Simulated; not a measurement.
A run for the program: R-B3LYP/def2-TZVPPD on C2H4 (SMILES C=C). Files ending in .json are basis or fitting sets from the Basis Set Exchange.

Input:
```yaml
crystal:
  periodic: [false, false, false]
  atoms:
    - {symbol: C, position_ang: [0.55286186, 0.37814664, 0.23238373]}
    - {symbol: C, position_ang: [-0.51979850, -0.33351269, -0.08030164]}
    - {symbol: H, position_ang: [0.50620268, 1.45305112, 0.35926049]}
    - {symbol: H, position_ang: [1.52180358, -0.08345295, 0.37739485]}
    - {symbol: H, position_ang: [-0.47307577, -1.40849635, -0.20638181]}
    - {symbol: H, position_ang: [-1.48923763, 0.12873788, -0.22186758]}
basis:
  gaussian:
    orbitals: def2-TZVPPD.json
hamiltonian:
  xc: {name: B3LYP}
scf: {lower_state_search: off}
```

The head of its log:

```
WARN dft: RAYON_NUM_THREADS=1 ignored (pool sized by the plan → 1); use --threads N
Functional definition: B3LYP
these checks for a lower state are left out or cut short: stability, starts, cluster_reference, orbital_swaps, neighbouring_geometries, increment
integrals: 0.03 GiB planned
584 factors; their error is unknown
mean field: 0.39 GiB planned
mean field evaluation 1: about -2133.5691 eV, gradient 5.0e1 eV
mean field evaluation 2: about -2130.7840 eV, gradient 5.8e1 eV
```

Q: What total energy does the run end on?

A: -78.6255 hartree.
